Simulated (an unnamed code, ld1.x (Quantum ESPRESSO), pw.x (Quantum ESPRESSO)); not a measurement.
**La (Z = 57): does the PAW potential hold in the solid?**

lanthanum, PAW, made with ld1.x (Quantum ESPRESSO) 7.5 (PBE, scalar-relativistic). Core [Kr] 4d10, reference 4f0 5s2 5p6 5d1 6s2 6p0. Waves: 5s (bound): rcut 2.00, rcutus 2.20 bohr; 6s (bound): rcut 2.00, rcutus 2.20 bohr; 5p (bound): rcut 2.80, rcutus 3.10 bohr; 6p (bound, empty): rcut 2.80, rcutus 3.10 bohr; 5d (bound): rcut 3.00, rcutus 3.95 bohr; 5d channel at 0.9 Ry: rcut 3.00, rcutus 3.95 bohr; 4f (bound, empty): rcut 1.25, rcutus 1.35 bohr; 4f channel at 0.85 Ry: rcut 1.25, rcutus 1.35 bohr. Local part: all-electron potential smoothed inside 1.45 bohr (lloc = -1). Core correction: none. Augmentation charge: PSQ, inside the norm-conserving radii.

Crystal test: bcc La in pw.x 7.5, no spin, 11³ k-points, Fermi–Dirac smearing 0.01 Ry, cutoffs 40/900 Ry. The lattice is a test structure that the element need not adopt, and mesh and smearing are coarse.

pw.x input:

```
&control
  calculation='scf', prefix='x', pseudo_dir='./', outdir='./tmp', tstress=.true., disk_io='none'
/
&system
  ibrav=0, nat=1, ntyp=1, ecutwfc=40, ecutrho=900, nbnd=13,
  occupations='smearing', smearing='fd', degauss=0.01
/
&electrons
  conv_thr=1e-09, mixing_beta=0.4, electron_maxstep=70
/
ATOMIC_SPECIES
La 1.0 La.UPF
CELL_PARAMETERS angstrom
  -2.11439468 2.11439468 2.11439468
  2.11439468 -2.11439468 2.11439468
  2.11439468 2.11439468 -2.11439468
ATOMIC_POSITIONS crystal
La 0.0000 0.0000 0.0000
K_POINTS automatic
11 11 11 0 0 0
```

```bash
pw.x < La.scf.in > La.scf.out
```

Q: How does the run end?

A: Failed (cdiaghg: S matrix not positive definite). The atomic test gives a lowest overlap eigenvalue of -0.42 in the p channel. The largest radius (3.95 bohr) exceeds half the bond length (3.46 bohr), so the spheres overlap, which is one possible source of error among others. Note: ghost state, extra bound levels that the all-electron valence spectrum of the same l lacks: s at -47.1 eV (p not tested). A true bound ghost makes a file unfit for plane-wave use. Its overlap operator is not positive definite. The log shows:

```
Message from routine setup:
     using ibrav=0 with symmetry is DISCOURAGED, use correct ibrav instead
     lattice parameter (alat)  =       6.9206  a.u.
     unit-cell volume          =     255.1613 (a.u.)^3
     number of electrons       =        11.00
     number of Kohn-Sham states=           13
     kinetic-energy cutoff     =      40.0000  Ry
     charge density cutoff     =     900.0000  Ry
     scf convergence threshold =      1.0E-09
     Exchange-correlation= SLA  PW   PBX  PBC
     number of k points=    56  Fermi-Dirac smearing, width (Ry)=  0.0100
     iteration #  1     ecut=    40.00 Ry     beta= 0.40
     Error in routine cdiaghg (51):
     S matrix not positive definite
```
